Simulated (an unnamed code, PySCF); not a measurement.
This PySCF input computes a PBE0/def2-TZVPD energy:

```python
from pyscf import gto, scf, dft

mol = gto.M(
    atom='''
    B    -0.00000000   -0.00000000   -0.81316170
    F     0.00000000    0.00000000    0.45175650
    ''',
    basis='def2-tzvpd',
    charge=0,
    spin=0,
    verbose=4,
)

mf = dft.RKS(mol, xc='pbe0').density_fit(auxbasis='def2-universal-jkfit')
mf.grids.level = 3
mf.conv_tol = 1e-9
mf.max_cycle = 100
mf.max_memory = 1500
mf.kernel()
if not mf.converged:
    mf = mf.newton()
    mf.kernel(mf.make_rdm1())
mf.analyze()
```

Problem. Write an input for the same energy in the unnamed code and say what it gives.

Solution. 
Unnamed-code input:
```yaml
crystal:
  periodic: [false, false, false]
  atoms:
    - {symbol: B, position_ang: [-0.00000000, -0.00000000, -0.81316170]}
    - {symbol: F, position_ang: [0.00000000, 0.00000000, 0.45175650]}
basis:
  gaussian:
    orbitals: def2-TZVPD
hamiltonian:
  xc: {name: PBE0}
output: {forces: true}
```
It gives -124.58059 Eh, and PySCF -124.58060 Eh, a difference of 0.01 mEh.
